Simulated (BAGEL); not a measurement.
# UHF/def2-SVP (density fitting with qzvpp-jkfit) run of C3H3F2 (SMILES C=C[C](F)F)

Aim: the vertical doublet–quartet gap of C3H3F2 at UHF/def2-SVP (density fitting with qzvpp-jkfit), from 2 runs. 

The calculation is run with BAGEL 1.2.2.

21 further runs of the same task are left out: 5 that didn't finish, 16 set aside as unsound or not needed.

## (1) The structure to begin with

C3H3F2: 8 atoms, total charge 0, spin state doublet. SMILES: `C=C[C](F)F`. The shape is that of a GFN2-xTB optimisation. This is one conformer, not always the lowest.

Bond lengths: C1–C2 1.370 Å, C2–C3 1.369 Å, C3–F4 1.329 Å, C3–F5 1.329 Å, C1–H6 1.073 Å, C1–H7 1.075 Å, C2–H8 1.080 Å. Angles: C1–C2–C3 124.4°, C2–C3–F4 125.4°, C2–C3–F5 124.1°, F4–C3–F5 110.5°, C1–C2–H8 120.5°, C3–C2–H8 115.1°, C2–C1–H6 120.8°, C2–C1–H7 121.1°, H6–C1–H7 118.1°.

## (2) A single-point energy at UHF/def2-SVP (density fitting with qzvpp-jkfit)

File calc.json:

```json
{ "bagel" : [

{
  "title" : "molecule",
  "basis" : "svp",
  "df_basis" : "qzvpp-jkfit",
  "angstrom" : true,
  "geometry" : [
    { "atom" : "C", "xyz" : [       0.082710,       0.936920,       0.856750 ] },
    { "atom" : "C", "xyz" : [      -0.184120,      -0.306090,       0.346540 ] },
    { "atom" : "C", "xyz" : [       0.029110,      -0.669280,      -0.956040 ] },
    { "atom" : "F", "xyz" : [       0.518150,       0.121830,      -1.905440 ] },
    { "atom" : "F", "xyz" : [      -0.232480,      -1.876830,      -1.445330 ] },
    { "atom" : "H", "xyz" : [      -0.110070,       1.159850,       1.888550 ] },
    { "atom" : "H", "xyz" : [       0.487090,       1.716220,       0.236660 ] },
    { "atom" : "H", "xyz" : [      -0.590390,      -1.082620,       0.978300 ] }
  ]
},

{ "title" : "uhf", "nopen" : 1 },

{ "title" : "print", "file" : "orbitals.molden", "orbitals" : true }

]}
```

Run with:

```console
$ BAGEL_NUM_THREADS=1 BAGEL calc.json > calc.out
```

Log:

```text
* using 1 threads per process

  ===============================================================
  ===============================================================

  *** Geometry ***

  { "atom" : "C", "xyz" : [      0.156299,      1.770522,      1.619023 ] },
  { "atom" : "C", "xyz" : [     -0.347936,     -0.578426,      0.654866 ] },
  { "atom" : "C", "xyz" : [      0.055010,     -1.264756,     -1.806654 ] },
  { "atom" : "F", "xyz" : [      0.979162,      0.230225,     -3.600760 ] },
  { "atom" : "F", "xyz" : [     -0.439324,     -3.546695,     -2.731278 ] },
  { "atom" : "H", "xyz" : [     -0.208002,      2.191799,      3.568842 ] },
  { "atom" : "H", "xyz" : [      0.920467,      3.243186,      0.447223 ] },
  { "atom" : "H", "xyz" : [     -1.115675,     -2.045855,      1.848719 ] },

  Number of auxiliary basis functions:      433

  Since a DF basis is specified, we compute 2- and 3-index integrals:
    o Being stored without compression. Storage requirement is 0.025 GB

  Number of basis functions:       85
  Number of electrons      :       39

    * METHOD: MOLECULE                             0.18

  *** Open-shell HF ***

  === Nuclear Repulsion ===
   166.0042105140

      * DIIS with orbital gradients will be used.

  === UHF iteration (svp) ===
      0       -313.68326751          0.03887705           0.09
      1       -313.83875167          0.02544752           0.09
      2       -313.88943114          0.01491959           0.10
      3       -313.91750360          0.00129411           0.09
      4       -313.92134250          0.00063706           0.09
      5       -313.92260517          0.00035580           0.09
      6       -313.92385828          0.00014769           0.09
      7       -313.92412964          0.00007490           0.09
      8       -313.92418142          0.00003888           0.09
      9       -313.92418942          0.00001536           0.09
     10       -313.92418984          0.00000684           0.09
     11       -313.92418997          0.00000367           0.09
     12       -313.92419002          0.00000111           0.09
     13       -313.92419003          0.00000045           0.09
     14       -313.92419003          0.00000022           0.09
     15       -313.92419003          0.00000010           0.09
     16       -313.92419003          0.00000005           0.09
     17       -313.92419003          0.00000003           0.09
     18       -313.92419003          0.00000002           0.09
     19       -313.92419003          0.00000001           0.09
    * SCF iteration converged.

    * S^2 (UHF) is 0.9420

    * Permanent dipole moment:
           (    0.109276,    -0.228436,    -0.719901) a.u.

    * METHOD: UHF                                  1.97

    * METHOD: PRINT                                0.02

  ===============================================================
```

It took 2.3 s on 1 thread of Arm Neoverse V1, shared host; peak memory 0.1 GiB.

## (3) The quartet at the same level

File calc.json:

```json
{ "bagel": [

{
  "title": "molecule",
  "basis": "svp",
  "df_basis": "qzvpp-jkfit",
  "angstrom": "true",
  "geometry": [
    { "atom": "C", "xyz": [    0.082710,    0.936920,    0.856750 ] },
    { "atom": "C", "xyz": [   -0.184120,   -0.306090,    0.346540 ] },
    { "atom": "C", "xyz": [    0.029110,   -0.669280,   -0.956040 ] },
    { "atom": "F", "xyz": [    0.518150,    0.121830,   -1.905440 ] },
    { "atom": "F", "xyz": [   -0.232480,   -1.876830,   -1.445330 ] },
    { "atom": "H", "xyz": [   -0.110070,    1.159850,    1.888550 ] },
    { "atom": "H", "xyz": [    0.487090,    1.716220,    0.236660 ] },
    { "atom": "H", "xyz": [   -0.590390,   -1.082620,    0.978300 ] }
  ]
},
{ "title": "uhf", "nopen": 3 },
{ "title": "print", "file": "orbitals.molden", "orbitals": "true" }

]}
```

Run with:

```console
$ BAGEL_NUM_THREADS=1 BAGEL calc.json > calc.out
```

Log:

```text
* using 1 threads per process

  ===============================================================
  ===============================================================

  *** Geometry ***

  { "atom" : "C", "xyz" : [      0.156299,      1.770522,      1.619023 ] },
  { "atom" : "C", "xyz" : [     -0.347936,     -0.578426,      0.654866 ] },
  { "atom" : "C", "xyz" : [      0.055010,     -1.264756,     -1.806654 ] },
  { "atom" : "F", "xyz" : [      0.979162,      0.230225,     -3.600760 ] },
  { "atom" : "F", "xyz" : [     -0.439324,     -3.546695,     -2.731278 ] },
  { "atom" : "H", "xyz" : [     -0.208002,      2.191799,      3.568842 ] },
  { "atom" : "H", "xyz" : [      0.920467,      3.243186,      0.447223 ] },
  { "atom" : "H", "xyz" : [     -1.115675,     -2.045855,      1.848719 ] },

  Number of auxiliary basis functions:      433

  Since a DF basis is specified, we compute 2- and 3-index integrals:
    o Being stored without compression. Storage requirement is 0.025 GB

  Number of basis functions:       85
  Number of electrons      :       39

    * METHOD: MOLECULE                             0.19

  *** Open-shell HF ***

  === Nuclear Repulsion ===
   166.0042105140

      * DIIS with orbital gradients will be used.

  === UHF iteration (svp) ===
      0       -313.55223258          0.03210981           0.10
      1       -313.68126610          0.01848042           0.10
      2       -313.71045698          0.01069622           0.10
      3       -313.72517361          0.00096558           0.10
      4       -313.72572918          0.00024495           0.10
      5       -313.72581622          0.00010208           0.10
      6       -313.72586008          0.00002035           0.10
      7       -313.72586475          0.00000827           0.10
      8       -313.72586594          0.00000413           0.10
      9       -313.72586612          0.00000228           0.10
     10       -313.72586617          0.00000119           0.10
     11       -313.72586617          0.00000061           0.10
     12       -313.72586617          0.00000026           0.10
     13       -313.72586618          0.00000011           0.10
     14       -313.72586618          0.00000006           0.10
     15       -313.72586618          0.00000003           0.10
     16       -313.72586618          0.00000001           0.10
     17       -313.72586618          0.00000001           0.10
    * SCF iteration converged.

    * S^2 (UHF) is 3.7773

    * Permanent dipole moment:
           (    0.137167,    -0.252418,    -0.855140) a.u.

    * METHOD: UHF                                  1.93

    * METHOD: PRINT                                0.02

  ===============================================================
```

Wall time 2.2 s (1 thread of Arm Neoverse V1, shared host); peak memory 0.11 GiB.

## (4) Summary of results

At UHF/def2-SVP (density fitting with qzvpp-jkfit):

| quantity | value |
| --- | --- |
| doublet: total energy | -313.92419 Eh |
| doublet: dipole moment | 1.94 D |
| doublet: ⟨S²⟩ | 0.942 |
| quartet: total energy | -313.72587 Eh |
| quartet: dipole moment | 2.29 D |
| quartet: ⟨S²⟩ | 3.777 |
| vertical energy of the quartet above the doublet | 5.397 eV |

At this shape the quartet lies 5.40 eV (521 kJ/mol) above the doublet. ⟨S²⟩ (doublet) is 0.94 where a pure doublet has 0.75: the reference is spin-contaminated.
